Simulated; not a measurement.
We consider bcc Ta, described by HSE06 (PAW).

Settings: plane-wave cutoff 520 eV, 14×14×14 k mesh, Fermi–Dirac smearing of a width set by the program, scalar-relativistic PAW data made under PBE.

Computed at the level's own relaxed cell.

Hill averages of the elastic tensor: K = 201.9 GPa, G = 70.2 GPa. Volume 18.066 Å³/atom, mean atomic mass 180.948 u.

Q: Work out the density, the sound velocities of a polycrystal and the elastic Debye temperature at this level.

A: ρ = 1.66054 × 180.948/18.066 = 16.632 g/cm³. v_l = √[(K + 4G/3)/ρ] = 4.215 km/s and v_t = √(G/ρ) = 2.054 km/s. The mean follows from 3/v_m³ = 1/v_l³ + 2/v_t³: v_m = 2.308 km/s. Θ_D = (ħ/k_B) v_m (6π²/V)^(1/3) = 76.38 K Å s/km × 2.308 × 1.4855 Å⁻¹ = 262 K, counting all atoms of the cell.

Note: hybrids on metals are sensitive to the k mesh; shear constants of such metals converge slowly with the k mesh.
